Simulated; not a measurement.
**Nudged elastic band run: BH$_{3}$N**

The input (input.yaml):

```yaml
crystal:
  periodic: [false, false, false]
  atoms:
    - { symbol: B, position_ang: [0.704897, -0.360634, 0.518614] }
    - { symbol: "N", position_ang: [-0.17218, 0.401996, -0.232659] }
    - { symbol: H, position_ang: [0.580254, -1.54703, 0.755125] }
    - { symbol: H, position_ang: [-1.025308, 0.032817, -0.669906] }
    - { symbol: H, position_ang: [-0.037863, 1.399151, -0.412675] }
magnetization:
  spin_polarized: true
  initial_magnetization: 1
basis:
  gaussian: { orbitals: def2-SVP }
hamiltonian:
  xc: pbe
  dispersion: d4
neb:
  order_check: false
  images: 5
  f_tol: 0.05
  max_iterations: 60
  final_atoms:
    - { symbol: B, position_ang: [0.44921161, 0.03744531, 1.50338198] }
    - { symbol: "N", position_ang: [-0.04507441, 0.02411437, -0.10386741] }
    - { symbol: H, position_ang: [0.40516129, -0.84652208, -0.44615118] }
    - { symbol: H, position_ang: [-1.06502122, -0.08252564, -0.28394842] }
    - { symbol: H, position_ang: [0.30552274, 0.79378804, -0.71091597] }
  initial_path:
    images:
      - { positions_ang: [[0.704897, -0.360634, 0.518614], [-0.17218, 0.401996, -0.232659], [0.580254, -1.54703, 0.755125], [-1.025308, 0.032817, -0.669906], [-0.037863, 1.399151, -0.412675]] }
      - { positions_ang: [[0.65771675, -0.31089833, 0.7030111], [-0.1224548, 0.30981935, -0.27077376], [0.51905004, -1.38287195, 0.52673027], [-1.0059526, -0.00417131, -0.55613005], [0.00144061, 1.31442224, -0.44433857]] }
      - { positions_ang: [[0.6105365, -0.26116266, 0.8874082], [-0.0727296, 0.21764269, -0.30888851], [0.45784609, -1.2187139, 0.29833555], [-0.9865972, -0.04115962, -0.4423541], [0.04074422, 1.22969349, -0.47600214]] }
      - { positions_ang: [[0.56335625, -0.21142699, 1.07180531], [-0.0230044, 0.12546604, -0.34700327], [0.39664213, -1.05455585, 0.06994082], [-0.96724181, -0.07814793, -0.32857815], [0.08004782, 1.14496473, -0.50766571]] }
      - { positions_ang: [[0.52530804, -0.12846956, 1.2156642], [-0.03036107, 0.09168215, -0.26595798], [0.39948185, -0.98521126, -0.10208985], [-0.99983494, -0.07960717, -0.31370157], [0.15520613, 1.02790583, -0.57541579]] }
      - { positions_ang: [[0.48725982, -0.04551212, 1.35952309], [-0.03771774, 0.05789826, -0.18491269], [0.40232157, -0.91586667, -0.27412052], [-1.03242808, -0.08106641, -0.298825], [0.23036443, 0.91084693, -0.64316588]] }
      - { positions_ang: [[0.44921161, 0.03744531, 1.50338198], [-0.04507441, 0.02411437, -0.10386741], [0.40516129, -0.84652208, -0.44615118], [-1.06502122, -0.08252564, -0.28394842], [0.30552274, 0.79378804, -0.71091597]] }
```

Launched with:

```bash
$ dft run input.yaml --threads 1 --pin off --max-ram 2048MiB --backend cpu --events-out ev --progress --plain --runs-dir out
```

Output, in part (warnings, iteration lines, the closing report on the highest movable image, with atoms numbered from 0):

```
NEB end point (image 0): max|allowed force component| = 1.071e-2 eV/Å (the criterion of neb.relax_end_points is 1.000e-2)
NEB end point (image 6): max|allowed force component| = 2.315e-3 eV/Å (the criterion of neb.relax_end_points is 1.000e-2)
NEB iter   1: max|band force component| = 4.377e0 eV/Å  barrier→ = 4.3230 eV  barrier← = 0.7533 eV  Δτ_max = 0.1262 Å  (455 SCF iters)
NEB iter   2: max|band force component| = 2.934e0 eV/Å  barrier→ = 4.1056 eV  barrier← = 0.5358 eV  Δτ_max = 0.1877 Å  (171 SCF iters)
NEB iter   3: max|band force component| = 9.315e-1 eV/Å  barrier→ = 3.9092 eV  barrier← = 0.3395 eV  Δτ_max = 0.1065 Å  (169 SCF iters)
NEB iter   4: max|band force component| = 5.733e-1 eV/Å  barrier→ = 3.8182 eV  barrier← = 0.2484 eV  Δτ_max = 0.0432 Å  (164 SCF iters)
NEB iter   5: max|band force component| = 7.575e-1 eV/Å  barrier→ = 3.8093 eV  barrier← = 0.2396 eV  CI = image 5  Δτ_max = 0.1526 Å  (164 SCF iters)
NEB iter   6: max|band force component| = 6.458e-1 eV/Å  barrier→ = 4.0251 eV  barrier← = 0.4553 eV  CI = image 5  Δτ_max = 0.0530 Å  (165 SCF iters)
NEB iter   7: max|band force component| = 5.025e-1 eV/Å  barrier→ = 3.9980 eV  barrier← = 0.4282 eV  CI = image 5  Δτ_max = 0.0390 Å  (161 SCF iters)
NEB iter   8: max|band force component| = 9.782e-2 eV/Å  barrier→ = 4.0041 eV  barrier← = 0.4343 eV  CI = image 5  Δτ_max = 0.0067 Å  (159 SCF iters)
NEB iter   9: max|band force component| = 1.066e-1 eV/Å  barrier→ = 4.0032 eV  barrier← = 0.4335 eV  CI = image 5  Δτ_max = 0.0034 Å  (144 SCF iters)
NEB iter  10: max|band force component| = 7.690e-2 eV/Å  barrier→ = 4.0028 eV  barrier← = 0.4330 eV  CI = image 5  Δτ_max = 0.0067 Å  (131 SCF iters)
NEB iter  11: max|band force component| = 1.653e-2 eV/Å  barrier→ = 4.0025 eV  barrier← = 0.4328 eV  CI = image 5  Δτ_max = 0.0000 Å  (359 SCF iters)
Total energy: -2205.22582828 eV, -81.0405544337 hartree
Atom 0 at     0.519463    -0.167641     1.255616 Å, force    -0.004730    -0.001784    -0.008249 eV/Å
Atom 1 at    -0.055433     0.159859    -0.128409 Å, force     0.009635     0.000933     0.008796 eV/Å
Atom 2 at     0.397498    -0.931409    -0.081570 Å, force    -0.001542     0.004535     0.001286 eV/Å
Atom 3 at    -1.027225    -0.122541    -0.351266 Å, force    -0.004476    -0.004335     0.001320 eV/Å
Atom 4 at     0.215496     0.988032    -0.735872 Å, force     0.001112     0.000650    -0.003153 eV/Å
Dipole moment:    -0.457411     0.216890    -0.944295 e Å
```

It converged. Neighbouring images differ by up to 1.4 eV, so the band resolves the path poorly. A vibrational analysis at the climbing image gives one clearly imaginary mode, 1470i cm⁻¹: a first-order saddle point.

Final band (atoms are numbered from 1 in the order of the input):

```
image  path coordinate (Å)  energy (eV)  B1–H3 (Å)  N2–H3 (Å)
    0                 0.00         0.00       1.22       2.31
    1                 0.32         0.18       1.21       2.20
    2                 0.65         0.74       1.21       2.04
    3                 0.97         1.78       1.23       1.80
    4                 1.30         3.21       1.35       1.50
    5                 1.62         4.00       1.54       1.18
    6                 2.19         3.57       2.14       1.04
```

Time of the run: 29 s on 1 thread of Intel(R) Xeon(R) 6975P-C (Granite Rapids), on a shared host, peak memory 0.11 GiB.
